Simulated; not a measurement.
Breaking the C1–H2 bond in CH4 (SMILES C) (multiplicity 1 held, fragments rigid). Energies count from the point at 1.089 Å.
Geometry at that point (charge 0, multiplicity 1):
```xyz
5

C      0.0000     0.0000     0.0000
H     -0.7100    -0.2734    -0.7794
H      0.1263     1.0818     0.0128
H     -0.3757    -0.3331     0.9665
H      0.9594    -0.4752    -0.2000
```

U- levels take the lowest unrestricted solution at each point, which mixes spins at long bonds. Active spaces are followed from a long bond inwards. Levels need not reach the same state.

Correlated levels freeze the cores.

Run with Gaussian orbitals. Each number belongs to the level named beside it.

Energies in kJ/mol.

| R (Å) | U-B3LYP/cc-pVTZ | U-SCS-MP2/cc-pVTZ | U-CCSD(T)/cc-pVTZ | FIC-MRCISD+Q on CASSCF(2,2)/cc-pVTZ |
|---|---|---|---|---|
| 0.871 | 119 | 120 | 121 | 121 |
| 0.980 | 23 | 23 | 24 | 24 |
| 1.089 | 0 | 0 | 0 | 0 |
| 1.198 | 16 | 17 | 16 | 16 |
| 1.307 | 52 | 55 | 52 | 52 |
| 1.470 | 123 | 129 | 123 | 123 |
| 1.634 | 198 | 208 | 197 | 197 |
| 1.906 | 314 | 380 | 309 | 305 |
| 2.178 | 404 | 449 | 394 | 384 |
| 2.505 | 457 | 480 | 459 | 442 |
| 2.941 | 483 | 493 | 487 | 477 |
| 3.485 | 492 | 496 | 493 | 489 |

Doubts at one or more of the structures used: a spin-contaminated determinant (U-B3LYP/cc-pVTZ, U-SCS-MP2/cc-pVTZ, U-CCSD(T)/cc-pVTZ); T1 above 0.05 (U-CCSD(T)/cc-pVTZ).
